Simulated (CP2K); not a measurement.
# C5H9N (pivalonitrile) at 3 levels

Wanted: a comparison of 3 runs (AM1, DFTB2, PM6) of C5H9N (pivalonitrile). 

Program for the calculation: CP2K 2026.2.

1 further run of the same task is left out (it didn't finish).

### 1 The structure to begin with

C5H9N has 15 atoms, charge 0, and is taken as a singlet. SMILES: `CC(C)(C)C#N`. Geometry: relaxed at GFN2-xTB.

Bond lengths: C1–C2 1.534 Å, C2–C3 1.534 Å, C2–C4 1.534 Å, C2–C5 1.450 Å, C5–N6 1.143 Å, C1–H7 1.088 Å, C1–H8 1.088 Å, C1–H9 1.088 Å, C3–H10 1.088 Å, C3–H11 1.088 Å, C3–H12 1.088 Å, C4–H13 1.088 Å, C4–H14 1.088 Å, C4–H15 1.088 Å. Some angles: C1–C2–C3 110.5°, C1–C2–C4 110.6°, C1–C2–C5 108.4°, C3–C2–C4 110.5°, C3–C2–C5 108.4°, C4–C2–C5 108.4°, C2–C5–N6 179.9°, C2–C1–H7 109.8°, C2–C1–H8 110.6°, C2–C1–H9 110.6°.

### 2 Energy and gradient at AM1 (run 1)

File gas.inp:

```
&GLOBAL
   PROJECT_NAME gas
   RUN_TYPE ENERGY_FORCE
   PRINT_LEVEL MEDIUM
&END GLOBAL
&FORCE_EVAL
   METHOD Quickstep
   &DFT
      CHARGE 0
      MULTIPLICITY 1
      &QS
         METHOD AM1
         EPS_DEFAULT 1.0E-10
         &SE
            &COULOMB
               CUTOFF [angstrom] 50
               RC_RANGE [angstrom] 0
            &END COULOMB
            &EXCHANGE
               CUTOFF [angstrom] 50
               RC_RANGE [angstrom] 0
            &END EXCHANGE
         &END SE
      &END QS
      ! no periodic images
      &POISSON
         PERIODIC NONE
         POISSON_SOLVER ANALYTIC
      &END POISSON
      ! SCF settings
      &SCF
         SCF_GUESS ATOMIC
         EPS_SCF 1.0E-06
         MAX_SCF 100
         ADDED_MOS 8
         &DIAGONALIZATION
            ALGORITHM STANDARD
         &END DIAGONALIZATION
         &MIXING
            METHOD DIRECT_P_MIXING
            ALPHA 0.4
         &END MIXING
      &END SCF
      &PRINT
         &MOMENTS
            PERIODIC F
            REFERENCE COM
            MAX_MOMENT 1
         &END MOMENTS
         &MO ON
            ENERGIES T
            OCCUPATION_NUMBERS T
            NDIGITS 6
            &EACH
               QS_SCF 0
            &END EACH
            ADD_LAST NUMERIC
         &END MO
         &HIRSHFELD OFF
         &END HIRSHFELD
      &END PRINT
   &END DFT
   ! atoms, cell and kinds
   &SUBSYS
      ! box in angstrom
      &CELL
         ABC [angstrom] 13.6 14.3 14.3
         PERIODIC NONE
      &END CELL
      &COORD
         SCALED T
         C    0.45189853   0.42404930   0.58699161
         C    0.48980221   0.47580874   0.50026434
         C    0.60251985   0.47380874   0.49709441
         C    0.44665147   0.43284580   0.41097552
         C    0.45825956   0.57252622   0.50600490
         N    0.43345662   0.64876399   0.51067692
         H    0.47499044   0.35123601   0.58448811
         H    0.37198971   0.42647378   0.59001538
         H    0.48090588   0.45563671   0.65049371
         H    0.62958162   0.51174860   0.43636434
         H    0.62801176   0.40180734   0.49293077
         H    0.63330000   0.50581573   0.55961399
         H    0.47185368   0.47076399   0.34950629
         H    0.46974706   0.36025769   0.40493147
         H    0.36670000   0.43526608   0.41255804
      &END COORD
   &END SUBSYS
   &PRINT
      &FORCES ON
      &END FORCES
   &END PRINT
&END FORCE_EVAL
```

Started as:

```sh
$ OMP_NUM_THREADS=1 cp2k.psmp -i gas.inp -o gas.out
```

What it wrote:

```text
CP2K| version string:                                       CP2K version 2026.2
[...]
 GLOBAL| Method name                                                        CP2K
[...]
 GLOBAL| Run type                                                   ENERGY_FORCE
[...]
                             - Atoms:                                         15
[...]
                             - Spherical basis functions:                     33
[...]
 Number of electrons:                                                         34
[...]
     1 P_Mix/Diag. 0.40E+00    0.0     0.90357667       -25.0237391462 -2.50E+01
[...]
    15 DIIS/Diag.  0.66E-07    0.0     0.00000011       -35.6809194281 -3.45E-12
  *** SCF run converged in    15 steps ***
  Core-core repulsion energy [eV]:                           2955.34704258066131
  Core Hamiltonian energy [eV]:                             -1488.33293872656577
  Two-electron integral energy [eV]:                        -4875.88259753617149
  Electronic energy [eV]:                                   -3926.27423749465197
  Total energy [eV]:                                         -970.92719491399043
  Atomic reference energy [eV]:                               971.34136274315745
  Heat of formation [kcal/mol]:                                 9.55093779165933
[...]
 ENERGY| Total FORCE_EVAL ( QS ) energy [hartree]            -35.680919428140569
 FORCES| Atomic forces [hartree/bohr]
 FORCES|   Atom     x               y               z               |f|
 FORCES|      1  8.69499264E-03  7.75299436E-03 -1.86609723E-02   2.19987206E-02
 FORCES|      2  2.35670545E-03 -6.98997759E-03 -5.39513354E-04   7.39627757E-03
 FORCES|      3 -2.20776051E-02 -2.78806425E-03  5.21220375E-04   2.22590570E-02
 FORCES|      4  9.74969203E-03  6.13203848E-03  1.89915381E-02   2.22111888E-02
 FORCES|      5  1.27358292E-02 -4.11442584E-02 -2.43574959E-03   4.31391264E-02
 FORCES|      6 -1.68967349E-02  5.44968870E-02  3.24304356E-03   5.71482955E-02
 FORCES|      7  6.69260289E-03 -1.96263617E-02 -2.01703886E-03   2.08339495E-02
 FORCES|      8 -2.07801412E-02  1.27851916E-03 -8.03328328E-04   2.08349278E-02
 FORCES|      9  8.64310219E-03  9.53338699E-03  1.63184346E-02   2.07817225E-02
 FORCES|     10  5.42553165E-03  1.04220029E-02 -1.72304386E-02   2.08552764E-02
 FORCES|     11  5.24913431E-03 -2.01888707E-02 -1.12200903E-03   2.08902564E-02
 FORCES|     12  6.43399808E-03  8.72122557E-03  1.78101480E-02   2.08484407E-02
 FORCES|     13  7.71777371E-03  1.11591000E-02 -1.57936288E-02   2.08213413E-02
[...]
```

It took 0.86 s on 1 thread of Intel Xeon 6975P-C (Granite Rapids), shared host; peak memory 0.19 GiB.

### 3 Energy and forces at DFTB2 (run 2)

File job.py:

```python
import numpy as np
from ase import Atoms
from ase.calculators.cp2k import CP2K

atoms = Atoms(['C', 'C', 'C', 'C', 'C', 'N', 'H', 'H', 'H', 'H', 'H', 'H', 'H', 'H', 'H'],
              positions=[(-0.572280, -0.558720, 1.250740),
                         (-0.056790, 0.181440, 0.010540),
                         (1.476170, 0.152840, -0.034790),
                         (-0.643640, -0.432930, -1.266290),
                         (-0.485770, 1.564500, 0.092630),
                         (-0.823090, 2.654700, 0.159440),
                         (-0.258230, -1.599950, 1.214940),
                         (-1.659040, -0.524050, 1.293980),
                         (-0.177780, -0.107020, 2.158820),
                         (1.844210, 0.695380, -0.903230),
                         (1.822860, -0.876780, -0.094330),
                         (1.894780, 0.610540, 0.859240),
                         (-0.300890, 0.109300, -2.145300),
                         (-0.329540, -1.470940, -1.352720),
                         (-1.730980, -0.398320, -1.243660)])
atoms.set_cell([19.6, 20.3, 20.3])
atoms.center()
template = """
&FORCE_EVAL
    METHOD QS
    &DFT
        &QS
            METHOD DFTB
            EPS_DEFAULT 1.0E-10
            &DFTB
                SELF_CONSISTENT T
                &PARAMETER
                    PARAM_FILE_PATH DFTB/scc
                    PARAM_FILE_NAME scc_parameter
                    UFF_FORCE_FIELD uff_table
                &END PARAMETER
            &END DFTB
        &END QS
        &POISSON
            PERIODIC NONE
            POISSON_SOLVER ANALYTIC
        &END POISSON
        &SCF
            SCF_GUESS ATOMIC
            EPS_SCF 1.0E-06
            MAX_SCF 67
            ADDED_MOS 4
            LEVEL_SHIFT 1
            &DIAGONALIZATION
                ALGORITHM STANDARD
            &END DIAGONALIZATION
            &MIXING
                METHOD BROYDEN_MIXING
                ALPHA 0.4
            &END MIXING
            &SMEAR ON
                METHOD FERMI_DIRAC
                ELECTRONIC_TEMPERATURE [K] 300
            &END SMEAR
        &END SCF
        &PRINT
            &MOMENTS
                PERIODIC F
                REFERENCE COM
                MAX_MOMENT 1
            &END MOMENTS
            &MO ON
                ENERGIES T
                OCCUPATION_NUMBERS T
                NDIGITS 6
                &EACH
                    QS_SCF 0
                &END EACH
                ADD_LAST NUMERIC
            &END MO
            &HIRSHFELD OFF
            &END HIRSHFELD
        &END PRINT
    &END DFT
    &SUBSYS
    &END SUBSYS
&END FORCE_EVAL
"""
calc = CP2K(command="cp2k.psmp -s", label="run", inp=template, basis_set=None, basis_set_file=None, potential_file=None, pseudo_potential=None, xc=None, cutoff=None, max_scf=None, charge=None, uks=False,
            force_eval_method=None, print_level="LOW", poisson_solver=None, stress_tensor=False)
atoms.calc = calc
e = atoms.get_potential_energy()
f = atoms.get_forces()
print(f"energy = {e:.6f} eV")
print("forces (eV/angstrom):")
for s, v in zip(atoms.get_chemical_symbols(), f):
    print(f"{s:2s} {v[0]:10.5f} {v[1]:10.5f} {v[2]:10.5f}")
```

Started as:

```sh
$ OMP_NUM_THREADS=1 python job.py
```

What it wrote:

```text
energy = -390.853146 eV
forces (eV/angstrom):
C     0.21490    0.17773   -0.45348
C     0.33871   -1.05751   -0.06792
C    -0.54102   -0.07629    0.01352
C     0.24015    0.14416    0.46437
C    -0.32698    1.04987    0.06432
N    -0.07148    0.22878    0.01146
H     0.05633   -0.29439    0.04376
H    -0.26366   -0.01180    0.01557
H     0.10017    0.08887    0.22450
H     0.10406    0.11591   -0.21522
H     0.15646   -0.26263   -0.01730
H     0.11665    0.09413    0.21900
H     0.08778    0.11089   -0.22201
H     0.05355   -0.29496   -0.07815
H    -0.26562   -0.01276   -0.00242
```

run.out:

```text
CP2K| version string:                                       CP2K version 2026.2
 CP2K| Input file name                                                   run.inp

[... 19 lines left out ...]
 *** WARNING in qs_kind_types.F:2297 :: Information provided in the input ***
[... 117 lines left out ...]
  Core Hamiltonian energy:                                    -14.83305939187621
[... 3 lines left out ...]
  Electronic entropic energy:                                  -0.00000000000000
[... 5 lines left out ...]
 TB_DIPOLE| Dipole type                                             non-periodic
[... 3 lines left out ...]
 TB_DIPOLE| Derivative [a.u.]       0.00000000       0.00000000       0.00000000
[... 39 lines left out ...]
 -------------------------------------------------------------------------------
```

Run time: 1.3 s. Hardware: 1 thread of Intel Xeon 6975P-C (Granite Rapids), shared host; peak memory 0.18 GiB.

### 4 Energy and gradient at PM6 (run 3)

File molecule.xyz:

```xyz
15

C     -0.572280    -0.558720     1.250740
C     -0.056790     0.181440     0.010540
C      1.476170     0.152840    -0.034790
C     -0.643640    -0.432930    -1.266290
C     -0.485770     1.564500     0.092630
N     -0.823090     2.654700     0.159440
H     -0.258230    -1.599950     1.214940
H     -1.659040    -0.524050     1.293980
H     -0.177780    -0.107020     2.158820
H      1.844210     0.695380    -0.903230
H      1.822860    -0.876780    -0.094330
H      1.894780     0.610540     0.859240
H     -0.300890     0.109300    -2.145300
H     -0.329540    -1.470940    -1.352720
H     -1.730980    -0.398320    -1.243660
```

File gas.inp:

```
&GLOBAL
  PROJECT_NAME gas
  RUN_TYPE ENERGY_FORCE
  PRINT_LEVEL MEDIUM
&END GLOBAL

&FORCE_EVAL
  METHOD QUICKSTEP
  &DFT
    CHARGE 0
    MULTIPLICITY 1
    &QS
      METHOD PM6
      EPS_DEFAULT 1.0E-10
      &SE
        &COULOMB
          CUTOFF [angstrom] 50
          RC_RANGE [angstrom] 0
        &END COULOMB
        &EXCHANGE
          CUTOFF [angstrom] 50
          RC_RANGE [angstrom] 0
        &END EXCHANGE
      &END SE
    &END QS
    ! cluster boundary conditions
    &POISSON
      PERIODIC NONE
      POISSON_SOLVER ANALYTIC
    &END POISSON
    &SCF
      SCF_GUESS ATOMIC
      EPS_SCF 1.0E-08
      MAX_SCF 80
      ADDED_MOS 2
      &DIAGONALIZATION
        ALGORITHM STANDARD
      &END DIAGONALIZATION
      &MIXING
        METHOD DIRECT_P_MIXING
        ALPHA 0.4
      &END MIXING
    &END SCF
    &PRINT
      &MOMENTS
        PERIODIC F
        REFERENCE COM
        MAX_MOMENT 1
      &END MOMENTS
      &MO ON
        ENERGIES T
        OCCUPATION_NUMBERS T
        NDIGITS 6
        &EACH
          QS_SCF 0
        &END EACH
        ADD_LAST NUMERIC
      &END MO
      &HIRSHFELD OFF
      &END HIRSHFELD
    &END PRINT
  &END DFT
  ! structure
  &SUBSYS
    ! vacuum box
    &CELL
      ABC [angstrom] 15.6 16.3 16.3
      PERIODIC NONE
    &END CELL
    &TOPOLOGY
      COORD_FILE_NAME molecule.xyz
      COORD_FILE_FORMAT XYZ
      &CENTER_COORDINATES
      &END CENTER_COORDINATES
    &END TOPOLOGY
  &END SUBSYS
  &PRINT
    &FORCES ON
    &END FORCES
  &END PRINT
&END FORCE_EVAL
```

Started as:

```sh
$ OMP_NUM_THREADS=1 cp2k.psmp gas.inp > gas.out
```

What it wrote:

```text
CP2K| version string:                                       CP2K version 2026.2
[...]
 GLOBAL| Method name                                                        CP2K
[...]
 GLOBAL| Run type                                                   ENERGY_FORCE
[...]
                             - Atoms:                                         15
[...]
                             - Spherical basis functions:                     33
[...]
 Number of electrons:                                                         34
[...]
     1 P_Mix/Diag. 0.40E+00    0.0     0.93686309       -23.3222585660 -2.33E+01
[...]
    34 DIIS/Diag.  0.12E-07    0.0     9.4609E-09       -33.5994333445  7.11E-14
  *** SCF run converged in    34 steps ***
  Core-core repulsion energy [eV]:                           3017.13018185573901
  Core Hamiltonian energy [eV]:                             -1453.32955912556235
  Two-electron integral energy [eV]:                        -4956.17540165957416
  Electronic energy [eV]:                                   -3931.41725995534944
  Total energy [eV]:                                         -914.28707809961043
  Atomic reference energy [eV]:                               914.46877324315733
  Heat of formation [kcal/mol]:                                 4.18998988055954
[...]
 ENERGY| Total FORCE_EVAL ( QS ) energy [hartree]            -33.599433344487139
 FORCES| Atomic forces [hartree/bohr]
 FORCES|   Atom     x               y               z               |f|
 FORCES|      1  1.41101557E-03  6.35285174E-04 -2.74938051E-03   3.15493984E-03
 FORCES|      2  4.65528170E-03 -1.44907182E-02 -9.73974027E-04   1.52512684E-02
 FORCES|      3 -3.24852966E-03 -8.60392347E-04  7.46926923E-05   3.36136861E-03
 FORCES|      4  1.56377653E-03  5.44899081E-04  2.85115652E-03   3.29718146E-03
 FORCES|      5  1.34066676E-03 -4.34749816E-03 -2.00280633E-04   4.55392578E-03
 FORCES|      6 -9.32934173E-03  3.00481265E-02  1.75204618E-03   3.15118420E-02
 FORCES|      7 -2.12482843E-04 -4.71563567E-03  2.61494886E-03   5.39632526E-03
 FORCES|      8 -4.66479864E-03 -1.43397724E-03  2.47751713E-03   5.47309128E-03
 FORCES|      9  4.50834041E-04 -1.79290010E-05  5.41914460E-03   5.43789490E-03
 FORCES|     10  4.22073083E-03  1.65222930E-03 -3.09952024E-03   5.49103416E-03
 FORCES|     11  4.45926237E-03 -3.13655806E-03 -2.78013995E-04   5.45896593E-03
 FORCES|     12  4.39783645E-03  1.34573420E-03  3.00018622E-03   5.49118233E-03
 FORCES|     13  1.40634923E-04  5.25590544E-04 -5.44639762E-03   5.47350624E-03
[...]
```

It took 0.9 s on 1 thread of Intel Xeon 6975P-C (Granite Rapids), shared host; peak memory 0.19 GiB.

### 5 The series

```tsv
run	level	iteration cap	cell	energy (Eh)	dipole moment (D)	HOMO energy (eV)	LUMO energy (eV)	wall time
1	AM1	100	(13.6, 14.3, 14.3)	-35.680919	2.96	-12.15	1.90	0.86 s
2	DFTB2	67	(19.6, 20.3, 20.3)	-14.363589	2.70	-8.05	0.97	1.3 s
3	PM6	80	(15.6, 16.3, 16.3)	-33.599433	3.74	-12.03	1.44	0.9 s
```

### 6 Summary of results

| quantity | value |
| --- | --- |
| run 3: total energy | -33.59943 Eh |
| run 3: dipole moment | 3.74 D |
| run 3: HOMO energy | -12.03 eV |
| run 3: LUMO energy | 1.44 eV |
| run 3: HOMO–LUMO gap | 13.47 eV |
| run 3: heat of formation at this unrelaxed shape | 4.2 kcal/mol |
| run 3: largest force on an atom | 1.620 eV/Å |

In words: The dipole moment (its size) runs from 2.70 D (DFTB2) to 3.74 D (PM6). Some of these are taken from atomic charges alone. The HOMO–LUMO gap runs from 9.03 eV (DFTB2) to 14.05 eV (AM1). Force-field and semi-empirical energies have zeros of their own, so their totals don't compare. All runs together took 3.1 s, the longest 1.3 s.
